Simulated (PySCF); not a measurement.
These 3 structures share the formula C2HClN2S. Level of theory: PBE0-D3(BJ)/def2-SVP geometry optimisation, gas phase (PySCF). Energies are electronic, without zero-point or thermal terms, for one conformer each. No frequencies were run at this level. Point groups hold within 0.08 Å.

Question: Rank from lowest to highest electronic energy at this level (kJ/mol).
A. `c1(nsnc1)Cl`
B. `Clc1ncns1`
C. `Clc1ncsn1`

Answer: C (0.0), B (0.8), A (23.9).

Neighbours about 10 kJ/mol apart or less (Clc1ncsn1 and Clc1ncns1) can change places with a better method, another conformer or zero-point energy.

```tsv
SMILES	E (Eh)	E rel (kJ/mol)	dipole (D)	point group	A, B, C (MHz)
Clc1ncsn1	-1043.78783	0.0	2.78	Cs	7657, 1650, 1357
Clc1ncns1	-1043.78751	0.8	0.79	Cs	5878, 1939, 1458
Clc1cnsn1	-1043.77872	23.9	0.84	Cs	7749, 1618, 1338
```

Question: As an exercise, what shares would exp(−E/RT) give at 298.15 K from these electronic energies alone (no entropy, no degeneracies)?

Answer: RT = 2.479 kJ/mol: Clc1ncsn1 58.3 %, Clc1ncns1 41.7 %, Clc1cnsn1 under 0.1 %.

Time and hardware: 3 timed runs behind this (PBE0-D3(BJ)/def2-SVP geometry optimisation; inputs of 7 atoms) needed 11 to 18 s of wall time each, on one thread (processor not recorded).
